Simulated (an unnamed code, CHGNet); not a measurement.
Elastic constant C11 (GPa) of 21 elemental metals, computed with the machine-learned potential CHGNet 0.3.0 (trained on PBE and PBE+U data) and with r²SCAN in the unnamed code (PAW). The set holds measured phases with no doubt noted on the run or the magnetic state but for the caveats below. 5 more of the class have both values but aren't in it, for one of these reasons: built or high-temperature cells, doubts on the run or the magnetic state, unlike cells, values of zero, layered or molecular crystals. Solids without a value at one level (not run, failed, or a magnetic order lost), or held back for tests, aren't counted.

All rows, in order of the shift (worked out from unrounded values):

```tsv
solid	CHGNet 0.3.0	r²SCAN	shift (%)
bcc Rb	13.5	3.06	-77
bcc K	9.39	3.88	-59
bcc Ba	21.8	12.9	-41
fcc Sr	17.3	14.7	-14.8
bcc Li	15.2	14.7	-3.0
fcc Cu	204	202	-0.9
fcc Pd	171	213	+24
fcc Pt	263	329	+25
hcp Mg	52.2	72.2	+38
fcc Ca	16.3	22.9	+41
fcc Ir	424	633	+50
hcp Y	50.9	76.9	+51
hcp Tl	21.9	33.4	+53
hcp Zr	93.3	153	+64
fcc Ag	74.8	124	+66
fcc Au	103	172	+67
fcc Rh	265	447	+69
hcp Os	444	784	+76
fcc Pb	27.7	50.5	+82
fcc Al	60.5	132	+118
hcp Zn	95.7	222	+132
```

The shift from CHGNet 0.3.0 to r²SCAN has a median of +50 %, and eight in ten lie between -41 % and +82 %; r²SCAN is the larger in 15 of 21. Each level is at its own cell, so the shift holds the change of volume too.

The unnamed code's runs of these crystals have no spin polarisation. A magnetic state wasn't tried for fcc Pd, fcc Pt, hcp Y, fcc Rh with meta-GGA or hybrid levels, which favour moments.

Spin–orbit coupling is left out, also for the solids with elements from indium on (fcc Pt, hcp Os, bcc Ba, hcp Tl, fcc Ir, fcc Pb, fcc Au); its size isn't shown.

Each level is taken at its own relaxed cell. The unnamed code's density-functional and Hartree–Fock values are scalar-relativistic unless marked +SOC, with PAW data made under PBE.

The unnamed code is a first-principles code.
